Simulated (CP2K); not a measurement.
**SiH4O (silanol) at PM6**

What is the energy change on altering one bond length of SiH4O (silanol) at PM6? 

The results are computed with CP2K 2026.2.

8 further runs of the same task are left out: 5 that didn't finish, 3 set aside as unsound or not needed. Runs told in other sessions of the task aren't counted.

## Step 1: The molecule

SiH4O has 6 atoms, charge 0, and is taken as a singlet. SMILES: `O[SiH3]`. The shape is that of a PBE0-D4/def2-TZVP optimisation.

Bond lengths: O1–Si2 1.648 Å, O1–H3 0.957 Å, Si2–H4 1.489 Å, Si2–H5 1.481 Å, Si2–H6 1.489 Å. Angles: O1–Si2–H4 111.7°, O1–Si2–H5 105.9°, O1–Si2–H6 111.7°, Si2–O1–H3 117.9°, H4–Si2–H5 109.9°, H4–Si2–H6 107.9°, H5–Si2–H6 109.9°.

## Step 2: The energy at PM6

File run.inp:

```
&FORCE_EVAL
   METHOD QUICKSTEP
   &DFT
      CHARGE 0
      MULTIPLICITY 1
      &QS
         METHOD PM6
         EPS_DEFAULT 1.0E-10
         &SE
            &COULOMB
               CUTOFF [angstrom] 50
               RC_RANGE [angstrom] 0
            &END COULOMB
            &EXCHANGE
               CUTOFF [angstrom] 50
               RC_RANGE [angstrom] 0
            &END EXCHANGE
         &END SE
      &END QS
      &POISSON
         PERIODIC NONE
         POISSON_SOLVER ANALYTIC
      &END POISSON
      &SCF
         SCF_GUESS ATOMIC
         EPS_SCF 1.0E-06
         MAX_SCF 80
         &DIAGONALIZATION
            ALGORITHM STANDARD
         &END DIAGONALIZATION
         &MIXING
            METHOD DIRECT_P_MIXING
            ALPHA 0.4
         &END MIXING
      &END SCF
      &PRINT
         &MOMENTS
            PERIODIC F
            REFERENCE COM
            MAX_MOMENT 1
         &END MOMENTS
         &MO ON
            ENERGIES T
            OCCUPATION_NUMBERS T
            NDIGITS 6
            &EACH
               QS_SCF 0
            &END EACH
            ADD_LAST NUMERIC
         &END MO
         &HIRSHFELD OFF
         &END HIRSHFELD
      &END PRINT
   &END DFT
   &SUBSYS
      &CELL
         ABC [angstrom] 10.2 10.8 10.1
         PERIODIC NONE
      &END CELL
      &COORD
         UNIT bohr
         O      1.2031886    -1.9469848     0.7917952
         Si    -0.0674632     0.6547901    -0.3533788
         H      0.1305801    -3.0787418     1.7096352
         H     -2.1321780     0.0863605    -2.1784763
         H      2.0040546     2.0123694    -1.6546442
         H     -1.1381820     2.2722067     1.6850688
      &END COORD
      &TOPOLOGY
         &CENTER_COORDINATES
         &END CENTER_COORDINATES
      &END TOPOLOGY
   &END SUBSYS
&END FORCE_EVAL

&GLOBAL
   PROJECT_NAME run
   RUN_TYPE ENERGY
   PRINT_LEVEL MEDIUM
&END GLOBAL
```

Launch:

```
$ OMP_NUM_THREADS=1 cp2k.psmp -i run.inp -o run.out
```

The program printed (excerpt; [...] marks lines left out):

```text
CP2K| version string:                                       CP2K version 2026.2
[...]
 GLOBAL| Method name                                                        CP2K
[...]
 GLOBAL| Run type                                                         ENERGY
[...]
                             - Atoms:                                          6
[...]
                             - Spherical basis functions:                     17
[...]
 Number of electrons:                                                         14
[...]
     1 P_Mix/Diag. 0.40E+00    0.0     0.65817283       -12.2496325582 -1.22E+01
[...]
    17 DIIS/Diag.  0.28E-07    0.0     0.00000011       -15.4232917714 -2.23E-12
  *** SCF run converged in    17 steps ***
  Core-core repulsion energy [eV]:                            430.07725961683082
  Core Hamiltonian energy [eV]:                              -687.34391444196979
  Two-electron integral energy [eV]:                         -324.84491579450315
  Electronic energy [eV]:                                    -849.76637233922133
  Total energy [eV]:                                         -419.68911272239063
  Atomic reference energy [eV]:                               416.86370038616468
  Heat of formation [kcal/mol]:                               -65.15556148663883
[...]
 SE_DIPOLE| Moment [Debye]          1.41818880       0.63484205      -0.72565049
 SE_DIPOLE| Derivative [a.u.]       0.00000000       0.00000000       0.00000000
 ENERGY| Total FORCE_EVAL ( QS ) energy [hartree]            -15.423291771369097
[...]
```

Run time: 0.2 s. Hardware: 1 thread of Arm Neoverse V2, shared host.

## Step 3: The distorted shape at the same level

File qs.inp:

```
&FORCE_EVAL
    METHOD QS
    &DFT
        CHARGE 0
        MULTIPLICITY 1
        &QS
            METHOD PM6
            EPS_DEFAULT 1.0E-10
            &SE
                &COULOMB
                    CUTOFF [angstrom] 50
                    RC_RANGE [angstrom] 0
                &END COULOMB
                &EXCHANGE
                    CUTOFF [angstrom] 50
                    RC_RANGE [angstrom] 0
                &END EXCHANGE
            &END SE
        &END QS
        &POISSON
            PERIODIC NONE
            POISSON_SOLVER ANALYTIC
        &END POISSON
        &SCF
            SCF_GUESS ATOMIC
            EPS_SCF 1.0E-06
            MAX_SCF 80
            &DIAGONALIZATION
                ALGORITHM STANDARD
            &END DIAGONALIZATION
            &MIXING
                METHOD DIRECT_P_MIXING
                ALPHA 0.4
            &END MIXING
        &END SCF
        &PRINT
            &MOMENTS
                PERIODIC F
                REFERENCE COM
                MAX_MOMENT 1
            &END MOMENTS
            &MO ON
                ENERGIES T
                OCCUPATION_NUMBERS T
                NDIGITS 6
                &EACH
                    QS_SCF 0
                &END EACH
                ADD_LAST NUMERIC
            &END MO
            &HIRSHFELD OFF
            &END HIRSHFELD
        &END PRINT
    &END DFT
    &SUBSYS
        &CELL
            ABC [angstrom] 10.2 11.6 10.6
            PERIODIC NONE
        &END CELL
        &COORD
            UNIT bohr
            O      2.4902716    -0.5889256    -0.3095730
            Si     1.2196198     2.0128493    -1.4547471
            H      0.1305801    -3.0787418     1.7096352
            H     -0.8450950     1.4444197    -3.2798446
            H      3.2911376     3.3704286    -2.7560125
            H      0.1489010     3.6302659     0.5837005
        &END COORD
        &TOPOLOGY
            &CENTER_COORDINATES
            &END CENTER_COORDINATES
        &END TOPOLOGY
    &END SUBSYS
&END FORCE_EVAL

&GLOBAL
    PROJECT qs
    RUN_TYPE ENERGY
    PRINT_LEVEL MEDIUM
&END GLOBAL
```

Launch:

```
$ OMP_NUM_THREADS=1 cp2k.psmp qs.inp > qs.out
```

The program printed (excerpt; [...] marks lines left out):

```text
CP2K| version string:                                       CP2K version 2026.2
[...]
 GLOBAL| Method name                                                        CP2K
[...]
 GLOBAL| Run type                                                         ENERGY
[...]
                             - Atoms:                                          6
[...]
                             - Spherical basis functions:                     17
[...]
 Number of electrons:                                                         14
[...]
     1 P_Mix/Diag. 0.40E+00    0.0     0.97565499       -12.5236382660 -1.25E+01
[...]
    19 DIIS/Diag.  0.18E-06    0.0     0.00000085       -15.2185829448 -9.66E-12
  *** SCF run converged in    19 steps ***
  Core-core repulsion energy [eV]:                            393.79770081526857
  Core Hamiltonian energy [eV]:                              -687.78578358933225
  Two-electron integral energy [eV]:                         -240.26123897942585
  Electronic energy [eV]:                                    -807.91640307904515
  Total energy [eV]:                                         -414.11870226377664
  Atomic reference energy [eV]:                               416.86370038616468
  Heat of formation [kcal/mol]:                                63.30116551514211
[...]
 SE_DIPOLE| Moment [Debye]          3.64132584       4.50390752      -3.49063322
 SE_DIPOLE| Derivative [a.u.]       0.00000000       0.00000000       0.00000000
 ENERGY| Total FORCE_EVAL ( QS ) energy [hartree]            -15.218582944799373
[...]
```

Run time: 0.22 s. Hardware: 1 thread of Arm Neoverse V2, shared host.

## Step 4: Summary of results

At PM6:

| quantity | value |
| --- | --- |
| first shape: total energy | -15.42329 Eh |
| first shape: dipole moment | 1.71 D |
| first shape: HOMO energy | -11.15 eV |
| first shape: heat of formation | -65.2 kcal/mol |
| distorted shape: total energy | -15.21858 Eh |
| distorted shape: dipole moment | 6.76 D |
| distorted shape: HOMO energy | -10.14 eV |
| distorted shape: heat of formation | 63.3 kcal/mol |
| energy change with the O1–H3 bond stretched from 0.957 to 2.106 Å | 5.570 eV |

In words: One bond (distorted shape) is far stretched, which a spin-restricted single reference describes badly. With the O1–H3 bond stretched from 0.957 to 2.106 Å the energy rises by 5.57 eV (128 kcal/mol). The first shape isn't relaxed at this level, so the change isn't measured from a minimum. A restricted reference can't describe the breaking bond well at this length.
